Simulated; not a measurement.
# One shape, several levels: doublet [PF3]−

Aim: a comparison of 3 runs (UB3LYP/6-31G*, U-revPBE/6-311+G**, UPBE-QIDH/6-311+G**) of doublet [PF3]−. 

The calculation is run with an electronic-structure code.

38 further runs of the same task are left out: 6 that didn't finish, 32 set aside as unsound or not needed.

### Step 1. The molecule

[PF3]− has 4 atoms, charge -1, and is taken as a doublet. SMILES of the parent species: `FP(F)F`. Geometry: relaxed at PBE0-D4/def2-TZVP. That shape belongs to the parent species and isn't relaxed for this state.

Bond lengths: F1–P2 1.572 Å, P2–F3 1.572 Å, P2–F4 1.572 Å. Angles: F1–P2–F3 97.6°, F1–P2–F4 97.6°, F3–P2–F4 97.6°.

### Step 2. The energy at UB3LYP/6-31G(d) (spherical functions) (run 1)

Input file job.yaml:

```yaml
crystal:
  periodic: [false, false, false]
  atoms:
    - {symbol: F, position_ang: [0.834400, -0.663200, 0.874500]}
    - {symbol: P, position_ang: [-0.297500, 0.314600, 0.392300]}
    - {symbol: F, position_ang: [-1.061900, -0.696500, -0.536900]}
    - {symbol: F, position_ang: [0.525000, 1.045200, -0.730000]}
basis:
  gaussian:
    orbitals: 6-31G_st_-spherical.json
total_charge: -1
magnetization:
  spin_polarized: true
  initial_magnetization: 1
hamiltonian:
  xc: {name: B3LYP}
accuracy: high
output: {orbitals: {seedname: orbitals}}
```

The basis set 6-31G* is read from a file made from the Basis Set Exchange's data (not shown).

Run with:

```console
$ dft run job.yaml --threads 1 --pin off --max-ram 3480MiB --events-out events.jsonl --progress --plain --runs-dir runs
```

Output:

```text
Warning: RAYON_NUM_THREADS=1 ignored (pool sized by the plan → 1); use --threads N
Functional definition: B3LYP
  name "B3LYP"
  parameter a0 = 0.2
  parameter ax = 0.72
  parameter ac = 0.81
  exchange = (1 - a0 - ax)*slater_x + ax*b88_x + a0*exact_x
  correlation = (1 - ac)*vwn_rpa_c + ac*lyp_c
1251 factors; integrals over basis functions are off by at most 3.3e-9 eV
mean field evaluation 1: about -17437.4033 eV, gradient 1.2e1 eV
mean field evaluation 2: about -17437.8691 eV, gradient 6.8e0 eV
mean field evaluation 4: about -17438.0534 eV, gradient 3.9e-1 eV
mean field evaluation 8: about -17438.2371 eV, gradient 1.9e-2 eV
mean field evaluation 16: about -17438.2371 eV, gradient 3.6e-4 eV
mean field evaluation 32: about -17438.2371 eV, gradient 7.6e-7 eV
mean field evaluation 64: about -17438.2323 eV, gradient 1.0e-3 eV
mean field -17438.23711425 eV, -640.8433938872 hartree, gradient 7.7e-8 eV, S^2 0.752597; 3 other end points of the search recorded, 0 dependent functions left out
reference -17438.23714357 eV, -640.8433949644 hartree; 22, 21 occupied and 38, 39 virtual orbitals, 1251 factors
Total energy: -17438.23714357 eV, -640.8433949644 hartree
```

Wall time 39 s (1 thread of Arm Neoverse V1, shared host); peak memory 0.25 GiB.

### Step 3. A single-point energy at U-revPBE/6-311+G(d,p) (run 2)

Input file run.yaml:

```yaml
crystal:
  periodic: [false, false, false]
  atoms:
    - symbol: F
      position_ang: [0.834400, -0.663200, 0.874500]
    - symbol: P
      position_ang: [-0.297500, 0.314600, 0.392300]
    - symbol: F
      position_ang: [-1.061900, -0.696500, -0.536900]
    - symbol: F
      position_ang: [0.525000, 1.045200, -0.730000]
basis:
  gaussian: {orbitals: 6-311+G_st__st_-spherical.json}
total_charge: -1
magnetization: {spin_polarized: true, initial_magnetization: 1}
hamiltonian: {xc: {name: revPBE}}
accuracy: high
output: {orbitals: {seedname: orbitals}}
```

The basis set 6-311+G** is read from a file made from the Basis Set Exchange's data (not shown).

Run with:

```console
$ dft run run.yaml --threads 1 --pin off --max-ram 3480MiB --events-out events.jsonl --progress --plain --runs-dir runs
```

Output:

```text
Warning: RAYON_NUM_THREADS=1 ignored (pool sized by the plan → 1); use --threads N
Functional definition: revPBE
  name "revPBE"
  parameter kappa = 1.245
  parameter beta = 0.06672455060314922
  exchange = pbe_x(kappa = kappa, mu = beta*pi^2/3)
  correlation = pbe_c(beta = beta)
1724 factors; integrals over basis functions are off by at most 3.5e-9 eV
mean field evaluation 1: about -17436.5198 eV, gradient 2.0e1 eV
mean field evaluation 2: about -17433.9897 eV, gradient 3.2e1 eV
mean field evaluation 4: about -17438.6806 eV, gradient 9.3e-1 eV
mean field evaluation 8: about -17438.6812 eV, gradient 5.3e-2 eV
mean field evaluation 16: about -17438.6813 eV, gradient 5.9e-3 eV
mean field evaluation 32: about -17438.3550 eV, gradient 2.9e0 eV
mean field evaluation 64: about -17438.6814 eV, gradient 6.2e-3 eV
mean field evaluation 96: about -17438.6809 eV, gradient 2.5e-2 eV
mean field -17438.68155237 eV, -640.8597266866 hartree, gradient 6.3e-8 eV, S^2 0.750580; 7 other end points of the search recorded, 0 dependent functions left out
reference -17438.68155612 eV, -640.8597268244 hartree; 22, 21 occupied and 74, 75 virtual orbitals, 1724 factors
Total energy: -17438.68155612 eV, -640.8597268244 hartree
```

Wall time 2.3 min (1 thread of Arm Neoverse V1, shared host); peak memory 0.29 GiB.

### Step 4. The energy at UPBE-QIDH/6-311+G(d,p) (run 3)

job.yaml, as its differences from that of step 2:

```diff
@@ -8,10 +8,7 @@
 basis:
-  gaussian:
-    orbitals: 6-31G_st_-spherical.json
+  gaussian: {orbitals: 6-311+G_st__st_-spherical.json}
 total_charge: -1
-magnetization:
-  spin_polarized: true
-  initial_magnetization: 1
-hamiltonian:
-  xc: {name: B3LYP}
+magnetization: {spin_polarized: true, initial_magnetization: 1}
+hamiltonian: {xc: {name: PBE-QIDH}}
+correlation: {frozen_orbitals: {F: 1, P: 5}}
 accuracy: high
```

The basis set 6-311+G** is read from a file made from the Basis Set Exchange's data (not shown).

Run with:

```console
$ dft run job.yaml --threads 1 --pin off --max-ram 3480MiB --events-out events.jsonl --progress --plain --runs-dir runs
```

Output:

```text
Warning: RAYON_NUM_THREADS=1 ignored (pool sized by the plan → 1); use --threads N
Functional definition: PBE-QIDH
  name "PBE-QIDH"
  parameter a = 3^(-1/3)
  parameter c = 1/3
  exchange = (1 - a)*pbe_x + a*exact_x
  correlation = (1 - c)*pbe_c + c*(mp2_os + mp2_ss)
1724 factors; integrals over basis functions are off by at most 3.5e-9 eV
mean field evaluation 1: about -17416.9260 eV, gradient 2.2e1 eV
mean field evaluation 2: about -17417.0049 eV, gradient 2.2e1 eV
mean field evaluation 4: about -17419.1360 eV, gradient 8.8e-1 eV
mean field evaluation 8: about -17419.1568 eV, gradient 1.0e-1 eV
mean field evaluation 16: about -17419.1589 eV, gradient 3.9e-3 eV
mean field evaluation 32: about -17419.2623 eV, gradient 3.3e-2 eV
mean field evaluation 64: about -17419.2635 eV, gradient 1.1e-3 eV
mean field evaluation 96: about -17419.2263 eV, gradient 2.1e-1 eV
mean field -17419.26351028 eV, -640.1461268020 hartree, gradient 2.4e-8 eV, S^2 0.752689; 6 other end points of the search recorded, 0 dependent functions left out
8 core orbitals not correlated: weight in the atoms' cores, before any rotation towards them, 1.000 or more for the frozen orbitals, at most 0.000 for the correlated occupied ones
reference -17419.26351126 eV, -640.1461268378 hartree; 14, 13 occupied and 74, 75 virtual orbitals, 1724 factors
second order -22.61790612 eV of doubles, -0.00000000 eV of singles
Total energy: -17426.80281330 eV, -640.4231910774 hartree
```

Wall time 3.1 min (1 thread of Arm Neoverse V1, shared host); peak memory 0.42 GiB.

### Step 5. The series

```
run                                level  frozen core orbitals  energy (Eh)  HOMO energy (eV)  LUMO energy (eV)   ⟨S²⟩  wall time
  1  UB3LYP/6-31G* (spherical functions)                     –  -640.843395              5.63              7.28  0.753       39 s
  2                   U-revPBE/6-311+G**                     –  -640.859727              2.78              3.12  0.751    2.3 min
  3                  UPBE-QIDH/6-311+G**                     8  -640.423191              1.80              4.50  0.753    3.1 min
```

### Step 6. Summary of results

| quantity | value |
| --- | --- |
| run 3: total energy | -640.42319 Eh |
| run 3: HOMO energy (SCF part's orbitals) (highest over α and β) | 1.80 eV |
| run 3: LUMO energy (SCF part's orbitals) (lowest over α and β) | 4.50 eV |
| run 3: ⟨S²⟩ | 0.753 |

Totals of different functionals can't be ranked against each other. In runs 1, 2, 3 the HOMO lies above zero, so the outermost electron may be held by the basis alone. All runs together took 6.1 min, the longest 3.1 min.
